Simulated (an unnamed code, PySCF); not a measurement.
Species: strontium atom, Sr, charge 0, multiplicity 1.

Total electronic energies in hartree. Valence correlation only, unless marked. No spin-orbit coupling. Frozen are the shells of the preceding noble gas and the d and f shells that filled before the atom's block. The outer core of K, Ca and their heavier congeners is not correlated, a term that matters for these elements. In def2 rows, elements after Kr have scalar-relativistic effective core potentials. CBS(X,Y): correlation extrapolated as X^-3; Hartree-Fock from the larger set. [CCSD(T)-MP2]/basis is that difference in the basis named.

The Hartree-Fock reference is unstable (checked in the largest basis), which strains HF and MP2. 

| level | program | energy (Eh) |
|---|---|---|
| RI-HF/def2-TZVPP | unnamed code | -30.34715 |
| PW6B95/def2-TZVPD | PySCF | ___ |
| CAM-B3LYP/def2-TZVPD | unnamed code | ___ |
| wB97X/def2-TZVPD | unnamed code | ___ |
| MP2/def2-SVP | unnamed code | -30.35468 |
| SCS-MP2/def2-SVP | unnamed code | -30.35785 |
| CCSD/def2-TZVPP | unnamed code | -30.37281 |
| RI-MP2/CBS(def2-TZVPPD,def2-QZVPPD)+[CCSD(T)-MP2]/def2-SVPD | unnamed code | -30.3755 |
| CCSD(T)/CBS(def2-TZVPPD,def2-QZVPPD) | unnamed code | -30.3733 |

### Question
Complete the blanks.

### Answer

- PW6B95/def2-TZVPD, energy (Eh): -30.68368
- CAM-B3LYP/def2-TZVPD, energy (Eh): -30.65762
- wB97X/def2-TZVPD, energy (Eh): -30.69209

The unnamed code is a quantum-chemistry and plane-wave program.
